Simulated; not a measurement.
System: C$_{5}$H$_{9}$O, net charge 0, doublet state. It need not be the lowest isomer of its formula. 
Geometry from a B3LYP-D3(BJ)/def2-TZVP optimisation:
```xyz
15

C     -2.5635    -0.7549    -0.3521
C     -1.6496     0.3473    -0.7495
C     -0.3802     0.6039    -0.0158
C      0.7219    -0.4152    -0.3477
C      2.0171    -0.1949     0.3846
O      2.2182     0.6791     1.1869
H     -2.6518    -0.8262     0.7369
H     -2.2084    -1.7392    -0.6967
H     -3.5639    -0.6238    -0.7679
H     -1.8110     0.8425    -1.6995
H     -0.5523     0.5712     1.0651
H     -0.0009     1.6036    -0.2354
H      0.3977    -1.4396    -0.1261
H      0.9504    -0.4184    -1.4207
H      2.8211    -0.9204     0.1319
```
Charge 0, spin multiplicity 2.


Wanted: enthalpy of formation at 298 K (from the atomisation energy, B3LYP-D3(BJ)/def2-TZVP harmonic zero-point and thermal terms from the program, and the atoms' enthalpies of formation in the G2/97 table; no spin-orbit terms, and no core term in the frozen-core levels), in eV. Cores are frozen in the correlated levels unless marked. Open shells are spin-unrestricted. Spin-orbit coupling is left out. Non-relativistic unless marked X2C. The coupled-cluster limit lacks core correlation, which all-electron functionals hold. CBS(X,Y): correlation extrapolated as X^-3; Hartree-Fock from the larger set. The bracket is a focal-point correction in the basis named.

```
level                                                     program  enthalpy of formation at 298 K (eV)  minus last row
-------------------------------------------------  --------------  -----------------------------------  --------------
HF/cc-pVQZ                                                unnamed                                15.82           16.07
PBE/def2-TZVPD                                            unnamed                                -1.73           -1.48
PBE-D4/def2-TZVPD                                 unnamed + dftd4                                -2.01           -1.76
revPBE/def2-TZVPD                                         unnamed                                 0.45            0.70
B3LYP-D4/def2-TZVPD                               unnamed + dftd4                                -0.39           -0.14
PBE0/STO-3G                                               unnamed                               -10.91          -10.66
PBE0-D3(BJ)/def2-TZVPD                            unnamed + dftd3                                -0.93           -0.68
PBE0-D4/def2-TZVP                                 unnamed + dftd4                                -0.90           -0.65
PBE0/def2-TZVPD                                           unnamed                                -0.67           -0.42
LC-wPBE/def2-TZVPD                                        unnamed                                -0.45           -0.20
wB97X-V/def2-TZVPD                                        unnamed                                -0.36           -0.11
MP2/6-31G*                                                unnamed                                 3.99            4.24
MP2/cc-pVDZ                                               unnamed                                 3.25            3.50
MP2/cc-pVTZ                                               unnamed                                 0.32            0.57
RI-MP2/cc-pVTZ                                            unnamed                                 0.32            0.57
CCSD/cc-pVTZ                                              unnamed                                 2.10            2.35
CCSD(T)/6-31G                                             unnamed                                 8.31            8.56
CCSD(T)/cc-pVTZ                                           unnamed                                 1.22            1.47
X2C-CCSD(T)/cc-pVTZ-DK                                    unnamed                                 1.26            1.51
CCSD(T) with core electrons/cc-pwCVTZ                     unnamed                                 0.92            1.17
RI-MP2/CBS(cc-pVTZ,cc-pVQZ)+[CCSD(T)-MP2]/cc-pVTZ         unnamed                                -0.25            0.00
```
